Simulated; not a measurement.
## Molecular dynamics of BH₃O

Input:

```yaml
crystal:
  periodic: [false, false, false]
  atoms:
    - { symbol: B, position_ang: [-0.017071, -0.024838, 0.010595] }
    - { symbol: O, position_ang: [-0.015421, -0.104963, 1.349366] }
    - { symbol: H, position_ang: [-0.866156, -0.172689, 1.746688] }
    - { symbol: H, position_ang: [1.034536, 0.062489, -0.539316] }
    - { symbol: H, position_ang: [-1.045388, -0.041399, -0.600233] }
basis:
  gaussian: { orbitals: def2-TZVP }
hamiltonian:
  xc: hf
md:
  timestep: 0.5
  n_steps: 500
  ensemble: nvt_langevin
  temperature: 2000.0
  initial_velocities: maxwell_boltzmann
  seed: 309093
  friction: 0.01
```

Command:

```bash
$ dft run input.yaml --threads 1 --pin off --max-ram 2048MiB --backend cpu --events-out ev --progress --plain --runs-dir out
```

It starts from a relaxed structure.

Output, in part (step lines, the closing report, with atoms numbered from 0):

```
md step     0: t =     0.00 fs  T =  1600.0 K  F+E_penalty+E_count = -2758.45997195 eV  E_kin = 1.034080 eV  (29 SCF iters)
md step     1: t =     0.50 fs  T =  1647.5 K  F+E_penalty+E_count = -2758.44574485 eV  E_kin = 1.064751 eV  (28 SCF iters)
md step     2: t =     1.00 fs  T =  1748.3 K  F+E_penalty+E_count = -2758.40486677 eV  E_kin = 1.129956 eV  (27 SCF iters)
md step     3: t =     1.50 fs  T =  1647.5 K  F+E_penalty+E_count = -2758.34573501 eV  E_kin = 1.064793 eV  (27 SCF iters)
md step     4: t =     2.00 fs  T =  1408.0 K  F+E_penalty+E_count = -2758.28135446 eV  E_kin = 0.909997 eV  (28 SCF iters)
md step     5: t =     2.50 fs  T =  1419.6 K  F+E_penalty+E_count = -2758.21845407 eV  E_kin = 0.917498 eV  (28 SCF iters)
md step     6: t =     3.00 fs  T =  1192.1 K  F+E_penalty+E_count = -2758.15684351 eV  E_kin = 0.770442 eV  (28 SCF iters)
md step     7: t =     3.50 fs  T =  1164.3 K  F+E_penalty+E_count = -2758.09473310 eV  E_kin = 0.752518 eV  (28 SCF iters)
[... lines left out ...]
md step   497: t =   248.50 fs  T =  2783.6 K  F+E_penalty+E_count = -2758.14761180 eV  E_kin = 1.799065 eV  (26 SCF iters)
md step   498: t =   249.00 fs  T =  2817.9 K  F+E_penalty+E_count = -2758.12691701 eV  E_kin = 1.821228 eV  (27 SCF iters)
md step   499: t =   249.50 fs  T =  2978.2 K  F+E_penalty+E_count = -2758.08638343 eV  E_kin = 1.924819 eV  (28 SCF iters)
md step   500: t =   250.00 fs  T =  2858.6 K  F+E_penalty+E_count = -2758.03583534 eV  E_kin = 1.847524 eV  (52 SCF iters)
Total energy: -2758.03583534 eV, -101.3559474851 hartree
Atom 0 at     0.393598    -0.366395    -0.594987 Å, force    -0.723492     0.923511     0.302936 eV/Å
Atom 1 at     1.239374    -1.378305    -0.874411 Å, force     1.013636     3.063925    -0.555460 eV/Å
Atom 2 at     0.864948    -2.176866    -0.678905 Å, force    -0.892176    -2.424157     0.470441 eV/Å
Atom 3 at     0.727178     0.917014    -0.773097 Å, force    -0.625401    -2.692756     0.319179 eV/Å
Atom 4 at    -0.730345    -0.778515    -0.139518 Å, force     1.227433     1.129476    -0.537095 eV/Å
Dipole moment:    -0.164798    -0.236825     0.077608 e Å
```

The steps, from the saved trajectory:

| time (fs) | T (K) | potential energy less start (eV) |
| --- | --- | --- |
| 0.0 | 1600 | 0.000 |
| 8.0 | 612 | 0.644 |
| 16.0 | 1366 | 0.506 |
| 24.0 | 1262 | 0.405 |
| 32.0 | 1051 | 0.336 |
| 40.0 | 1005 | 0.478 |
| 48.0 | 1766 | 0.240 |
| 56.0 | 1465 | 0.732 |
| 64.0 | 1988 | 0.219 |
| 72.0 | 1523 | 0.496 |
| 80.0 | 1101 | 0.245 |
| 88.0 | 1782 | 0.262 |
| 96.0 | 999 | 0.525 |
| 104.0 | 1272 | 0.289 |
| 112.0 | 1065 | 0.239 |
| 120.0 | 841 | 0.321 |
| 128.0 | 590 | 0.702 |
| 136.0 | 1073 | 0.454 |
| 144.0 | 1330 | 0.280 |
| 152.0 | 845 | 0.701 |
| 160.0 | 1453 | 0.368 |
| 168.0 | 1802 | 0.267 |
| 176.0 | 1611 | 0.502 |
| 184.0 | 1593 | 0.472 |
| 192.0 | 1799 | 0.234 |
| 200.0 | 1643 | 0.492 |
| 208.0 | 1476 | 0.583 |
| 216.0 | 1662 | 0.366 |
| 224.0 | 1618 | 0.502 |
| 232.0 | 2297 | 0.428 |
| 240.0 | 2082 | 0.722 |
| 248.0 | 2647 | 0.314 |

The run went to its last step. The mean temperature of the second half is 25 % below the set value. A run of 0.25 ps of so small a system gives no equilibrium averages.

The same pairs are bonded in the first frame and the last. Pairs count as bonded within 1.25 times the sum of covalent radii (0.12 Å more for H–H).

Last frame:

```xyz
5
Properties=species:S:1:pos:R:3
B 0.394 -0.366 -0.595
O 1.239 -1.378 -0.874
H 0.865 -2.177 -0.679
H 0.727 0.917 -0.773
H -0.730 -0.778 -0.140
```

The run took 3.2 min on 1 thread of Intel(R) Xeon(R) Platinum 8259CL CPU @ 2.50GHz (Skylake/Cascade Lake), with other jobs on the host, peak memory 0.12 GiB.
